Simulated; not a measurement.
# Cl2H2Si: vertical spin-state energies, by script

Wanted for Cl2H2Si: vertical spin-state energies.

Computed with the Python package of the program. Level of theory: CAM-B3LYP/aug-cc-pVDZ.

## Step 1: Starting point

Bond lengths: Cl1–Si2 2.027 Å, Si2–Cl3 2.068 Å, Si2–H4 1.486 Å, Si2–H5 1.483 Å. Angles: Cl1–Si2–Cl3 107.4°, Cl1–Si2–H4 110.4°, Cl1–Si2–H5 109.2°, Cl3–Si2–H4 110.2°, Cl3–Si2–H5 109.7°, H4–Si2–H5 109.8°.

The script holds or builds the structure itself.

## Step 2: Script

Contents of spin_cl2h2si.py:

```python
'''Gap between spin states of Cl2H2Si at one geometry.'''

import dft as az

molecule = (
    az.Crystal.molecule()
    .atom('Cl', (-1.0565, -0.3601, 1.5881))
    .atom('Si', (0.1366, -0.0799, -0.027))
    .atom('Cl', (-0.8457, 1.2151, -1.3052))
    .atom('H', (0.3979, -1.3744, -0.7084))
    .atom('H', (1.4177, 0.5255, 0.4111))
)

model = (
    molecule.calculation()
    .basis(gaussian='aug-cc-pVDZ')
    .functional('cam_b3lyp')
)
found = {}
for unpaired in [0, 2, 4]:
    report = model.spin('collinear', total=unpaired).run(threads=1).report
    s = unpaired / 2
    found[unpaired] = report['free_energy_ev']
    print(f'2S+1 = {unpaired + 1}: E = {found[unpaired]:.5f} eV, <S^2> = {abs(report["mean_field"]["state"]["spin_squared"]):.3f} (pure state {s * (s + 1):.2f})')
lowest = min(found, key=found.get)
for unpaired, e in found.items():
    print(f'multiplicity {unpaired + 1}: {23.060548 * (e - found[lowest]):.1f} kcal/mol above the lowest')
```

## Step 3: The run

Started as:

```sh
python spin_cl2h2si.py
```

Log:

```text
2S+1 = 1: E = -32959.10137 eV, <S^2> = 0.000 (pure state 0.00)
2S+1 = 3: E = -32951.82567 eV, <S^2> = 2.009 (pure state 2.00)
2S+1 = 5: E = -32944.40640 eV, <S^2> = 6.011 (pure state 6.00)
multiplicity 1: 0.0 kcal/mol above the lowest
multiplicity 3: 167.8 kcal/mol above the lowest
multiplicity 5: 338.9 kcal/mol above the lowest
```

Run time: 62 s. Hardware: 1 thread of Arm Neoverse V1, shared host; peak memory 0.42 GiB.

## Step 4: The runs side by side

The 3 runs, in the order started:

| run | 2S+1 | energy from run 1 (eV) | <S²> | SCF cycles | CPU time (s) |
| --- | --- | --- | --- | --- | --- |
| 1 | 1 | 0.0000 | 0.00 | 13 | 6.8 |
| 2 | 3 | 7.2757 | 2.01 | 76 | 26 |
| 3 | 5 | 14.6950 | 6.01 | 46 | 30 |

## Step 5: Results

| quantity | value |
| --- | --- |
| runs compared | 3 |
| lowest | run 1 (2S+1 = 1) |
| next above it by | 7.276 eV |

**Reading.** In order: multiplicity 1 (+0.00 eV), multiplicity 3 (+7.28 eV) and multiplicity 5 (+14.69 eV), all at the one geometry. The geometry is a force-field or estimated start, not a minimum of this method, and the basis set is short of its limit. All parts are taken at fixed geometry, without zero-point energy.
